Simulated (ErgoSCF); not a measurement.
# C5H10 (1-pentene): UB3P86/STO-2G

What is the energy change on altering one bond length of C5H10 (1-pentene) at UB3P86/STO-2G? 

The results are computed with ErgoSCF 3.8.

6 further runs of the same task are left out: 4 that didn't finish, 2 set aside as unsound or not needed.

## (1) The structure to begin with

C5H10 has 15 atoms, charge 0, and is taken as a singlet. SMILES: `C=CCCC`. The shape is that of a PBE0-D4/def2-TZVP optimisation. This is one conformer, not always the lowest.

Bond lengths: C1–C2 1.326 Å, C2–C3 1.492 Å, C3–C4 1.529 Å, C4–C5 1.519 Å, C1–H6 1.084 Å, C1–H7 1.086 Å, C2–H8 1.090 Å, C3–H9 1.097 Å, C3–H10 1.095 Å, C4–H11 1.095 Å, C4–H12 1.096 Å, C5–H13 1.094 Å, C5–H14 1.092 Å, C5–H15 1.092 Å. Some angles: C1–C2–C3 125.5°, C2–C3–C4 113.0°, C3–C4–C5 113.2°, C1–C2–H8 118.8°, C3–C2–H8 115.7°, C2–C1–H6 121.7°, C2–C1–H7 121.3°, C2–C3–H9 108.9°, C2–C3–H10 109.6°, C4–C3–H9 108.6°.

## (2) A single-point energy at UB3P86/STO-2G

ergo.in

```
# single point, C5H10
set_nthreads(1)
molecule_inline Angstrom
C  -0.465800 1.494900 1.641300
C  -0.106700 0.249500 1.363600
C  0.933300 -0.151100 0.371600
C  0.382800 -1.036500 -0.747200
C  -0.616700 -0.321100 -1.638900
H  -1.232300 1.716600 2.374900
H  0.000400 2.340800 1.144800
H  -0.605200 -0.569000 1.882700
H  1.728400 -0.698400 0.892300
H  1.394800 0.744600 -0.058300
H  1.219900 -1.402800 -1.349900
H  -0.084500 -1.923400 -0.303900
H  -0.157700 0.545800 -2.123100
H  -1.472200 0.041100 -1.064100
H  -0.992400 -0.981000 -2.424100
EOF
charge = 0
scf.max_number_of_iterations = 150
XC.type = "Turbo"
tmpdir = "."
scf.starting_guess_disturbance = 0.1
scf.force_unrestricted = 1
basis = "STO-2G"
scf.output_mulliken_pop = 1
run "B3P86-G"
```

On the command line:

```console
$ ergo < ergo.in
```

The log of the run:

```text
[...]
INDF Weighted mixed functional:
[...]
INSC Energy   1 =       -148.40510838692
[...]
INDE PURIFICATION CONVERGED after 25 iterations
[...]
INDE PURIFICATION CONVERGED after 25 iterations
[...]
INDE PURIFICATION CONVERGED after 23 iterations
[...]
INDE E(LUMO) - E(HOMO) <=          0.42384731734 =         11.53347311656 eV
[...]
INSC Energy  14 =       -189.28526015305  ( diff     -0.000000000008072 )
[...]
RESC CONVERGED after  14 iterations.
RESC FINAL ENERGY:       -189.28526015305
RESC FINAL <S2> =          0.00000000000
[...]
INSC SCF: dipole_moment_x [atomic units] =       0.05391529
INSC SCF: dipole_moment_y [atomic units] =      -0.08985257
INSC SCF: dipole_moment_z [atomic units] =      -0.05776271
[...]
```

Run time: 6.6 s. Hardware: 1 thread of Arm Neoverse V1, shared host; peak memory 0.26 GiB.

## (3) The distorted shape at the same level

job.ego

```
set_nthreads(1)
scf.output_mulliken_pop = 1
scf.max_number_of_iterations = 150
basis = "STO-2G"
scf.starting_guess_disturbance = 0.1
spin_polarization = 0
tmpdir = "."
XC.type = "Turbo"
scf.force_unrestricted = 1
molecule_inline Angstrom
C  -0.291317 1.781389 1.459606
C  0.067783 0.535989 1.181906
C  1.107783 0.135389 0.189906
C  0.557283 -0.750011 -0.928894
C  -0.442217 -0.034611 -1.820594
H  -1.057817 2.003089 2.193206
H  0.174883 2.627289 0.963106
H  -0.605200 -0.569000 1.882700
H  1.902883 -0.411911 0.710606
H  1.569283 1.031089 -0.239994
H  1.394383 -1.116311 -1.531594
H  0.089983 -1.636911 -0.485594
H  0.016783 0.832289 -2.304794
H  -1.297717 0.327589 -1.245794
H  -0.817917 -0.694511 -2.605794
EOF
run "B3P86-G"
```

On the command line:

```console
$ ergo < job.ego
```

The log of the run:

```text
[...]
INDF Weighted mixed functional:
[...]
INSC Energy   1 =       -148.24315622142
[...]
INDE PURIFICATION CONVERGED after 24 iterations
[...]
INDE PURIFICATION CONVERGED after 25 iterations
[...]
INDE PURIFICATION CONVERGED after 23 iterations
[...]
INDE E(LUMO) - E(HOMO) <=          0.41018674814 =         11.16175009003 eV
[...]
INSC Energy  15 =       -189.22620375431  ( diff     -0.000000000005173 )
[...]
RESC CONVERGED after  15 iterations.
RESC FINAL ENERGY:       -189.22620375431
RESC FINAL <S2> =          0.00000000000
[...]
INSC SCF: dipole_moment_x [atomic units] =       0.09589989
INSC SCF: dipole_moment_y [atomic units] =      -0.07326776
INSC SCF: dipole_moment_z [atomic units] =      -0.10247453
[...]
```

Run time: 7.2 s. Hardware: 1 thread of Arm Neoverse V1, shared host; peak memory 0.26 GiB.

## (4) Outcome

Level: UB3P86/STO-2G.

| quantity | value |
| --- | --- |
| first shape: total energy | -189.28526 Eh |
| first shape: dipole moment | 0.30 D |
| distorted shape: total energy | -189.22620 Eh |
| distorted shape: dipole moment | 0.40 D |
| energy change with the C2–H8 bond stretched from 1.090 to 1.471 Å | 1.607 eV |

**Reading.** With the C2–H8 bond stretched from 1.090 to 1.471 Å the energy rises by 1.61 eV (155 kJ/mol). The first shape isn't relaxed at this level, so the change isn't measured from a minimum. The minimal basis adds a large error of its own.
